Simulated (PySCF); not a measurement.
## O2S (SMILES O=S=O): values from several kinds of calculation

```tsv
quantity	value	level	conditions
dipole moment	2.03 D	HF/def2-TZVPD, PySCF	[1]
dipole moment	1.50 D	PBE/def2-TZVPD, PySCF	[1]
dipole moment	1.52 D	PBE/def2-TZVPD, PySCF	[2]
dipole moment	1.67 D	PBE0/def2-TZVPD, PySCF	[2]
highest occupied level	-13.55 eV	HF/def2-TZVPD, PySCF	[1]
highest occupied level	-8.08 eV	PBE/def2-TZVPD, PySCF	[1]
highest occupied level	-8.09 eV	PBE/def2-TZVPD, PySCF	[2]
highest occupied level	-9.65 eV	PBE0/def2-TZVPD, PySCF	[2]
mean static polarisability	23.5 bohr³	HF/def2-TZVPD, PySCF	[1]
mean static polarisability	26.1 bohr³	PBE/def2-TZVPD, PySCF	[1]
mean static polarisability	26.4 bohr³	PBE/def2-TZVPD, PySCF	[2]
mean static polarisability	25.3 bohr³	PBE0/def2-TZVPD, PySCF	[2]
orbital gap	13.76 eV	HF/def2-TZVPD, PySCF	[1]
orbital gap	3.62 eV	PBE/def2-TZVPD, PySCF	[2]
orbital gap	3.68 eV	PBE/def2-TZVPD, PySCF	[1]
orbital gap	6.10 eV	PBE0/def2-TZVPD, PySCF	[2]
```

[1] gas phase, geometry ωB97X-D3(BJ)/def2-TZVP. [2] gas phase, geometry B3LYP-D3(BJ)/def2-TZVP.

Read each number with its level of theory.
